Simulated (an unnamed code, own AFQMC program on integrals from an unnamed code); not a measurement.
## Breaking In4–Cl5 in C2H5Cl2InO, singlet

```xyz
11

C     0.0339   -1.3564    0.5205
C     1.0340   -0.2232    0.4121
O     0.4450    1.0476    0.5396
In   -0.8896    1.7362   -0.7552
Cl   -1.3044    0.6675   -2.7914
Cl   -2.0201    3.7022   -0.2556
H     0.5352   -2.3365    0.4895
H    -0.6828   -1.3305   -0.3196
H    -0.5293   -1.2869    1.4638
H     1.7740   -0.3020    1.2295
H     1.6042   -0.3180   -0.5331
```

Products: C2H5ClInO (doublet; CH3–CH2–O–In–Cl) and Cl (doublet), each relaxed with PBE0/def2-SVP like the molecule; electronic energies without zero-point terms. Determinants: RHF, UHF and UHF in that order.

Basis def2-SVP with its core potentials. Only valence electrons are correlated. AFQMC by an in-house program on the Cholesky factors that the unnamed code writes for its CCSD(T) run. The CISD trial takes its coefficients from CCSD amplitudes. Released means that phaseless walkers are propagated on without the constraint, phases kept. Uncertainties: one standard error, sampling alone. No spin–orbit coupling. The errors of all members are added in quadrature.

No full CI on the walks' own integrals is used here. The released AFQMC energy serves as the reference, which it does only where one determinant dominates, the energy is flat over the last release times and near the phaseless one (40 meV or 2 meV an electron, half that with transition metals). On small molecules, where full CI could be run and the noise was under 10 meV, such values lay within 10 meV of it in 19 cases of 20, a flattering rate, since the rule was set on those same cases; what remains of the bias isn't in the error bar. Each member takes its own surest rung, up to full CI.

The best estimate is CCSD(T) at the basis-set limit (CBS: def2-TZVPP and def2-QZVPP, with their diffuse functions for anions and beside diffuse sets, MP2 extrapolated, CCSD(T) minus MP2 from TZVPP) plus the step from CCSD(T) to AFQMC with the constraint released in def2-SVP. Rows without CBS are in def2-SVP, the functionals in def2-TZVP; B2PLYP and the wave-function rows carry a basis error of their own. Core correlation and relativity beyond core potentials are missing, and ± holds the sampling alone.

Cautions: inner d shell frozen; no spin-orbit coupling; C₂H₅Cl₂InO (singlet): the ph-AFQMC/HF walk drifts between its halves (2.0 errors), the released value is read at 0.90 1/Eh with a noise of 14 meV, more than in the cases checked (meV from the phaseless value at times in 1/Eh: -7 ± 13 at 0.21, -29 ± 13 at 0.42, -19 ± 19 at 0.63, -7 ± 14 at 0.90); C₂H₅ClInO (doublet): the released value is read at 0.90 1/Eh with a noise of 19 meV, more than in the cases checked (meV from the phaseless value at times in 1/Eh: 18 ± 17 at 0.21, 34 ± 17 at 0.42, 19 ± 16 at 0.63, 5 ± 19 at 0.90).

Best estimate: 382.2 ± 2.3 kJ/mol.

```tsv
level	bond energy (kJ/mol)	error against the best estimate (kJ/mol)
HF	271.0	-111.2 ± 2.3
MP2	363.4	-18.8 ± 2.3
CCSD	342.9	-39.3 ± 2.3
CCSD(T)	346.5	-35.7 ± 2.3
ph-AFQMC/CISD	344.6 ± 1.6	-37.6 ± 2.8
released AFQMC	345.4 ± 2.3	-36.8
HF/CBS	275.8	-106.4 ± 2.3
MP2/CBS	403.2	21.0 ± 2.3
CCSD(T)/CBS	383.2	1.0 ± 2.3
PBE	346.2	-36.0 ± 2.3
r2SCAN	354.4	-27.8 ± 2.3
PBE0	353.8	-28.4 ± 2.3
B3LYP	328.8	-53.4 ± 2.3
wB97M-V	373.6	-8.6 ± 2.3
B2PLYP	352.7	-29.5 ± 2.3
```

Correlation beyond CCSD(T) changes it by less than twice the noise. Going to the basis-set limit adds 36.7 kJ/mol at CCSD(T). The perturbative (T) step is worth +3.6 kJ/mol.

Best estimates are given only where the step beyond CCSD(T) is under 0.3 eV and no member's determinant is very poor (T1 over 0.05, or 0.07 for open shells, ⟨S²⟩ too high by 0.3, two states mixed), so the hardest cases are missing from such tables.

The functionals ran in a triple-zeta set and keep a basis error of their own, a few kJ/mol for each bond in atomization energies and more for double hybrids, so close places among them and the extrapolated levels can swap.

Each member of a difference takes its own highest rung, so a best estimate needn't equal the limit plus the step of one row. Released energies are given only where the last usable release times agree within the noise; a slower fall can still hide under it. The exponents were fitted on light atoms, and def2 sets of heavy atoms don't grow evenly, so the limit is rough here.

Time and hardware (inputs of 10 to 11 atoms), on AMD EPYC 7R13 (Zen 3): CCSD(T)/def2-SVP in the unnamed code (2 runs), 2.4 to 7 s each on one NVIDIA H100 GPU, with one thread; PBE/def2-SVP in the unnamed code (2 runs), 4.8 to 6.5 s each on one thread; PBE0/def2-SVP in the unnamed code (2 runs), 7 to 9.5 s each on one thread; B2PLYP/def2-SVP in the unnamed code (2 runs), 11 to 12 s each on one thread; wB97M-V/def2-SVP in the unnamed code (2 runs), 26 to 32 s each on one thread. The hosts and some GPUs were shared, and the unnamed code was a development build.
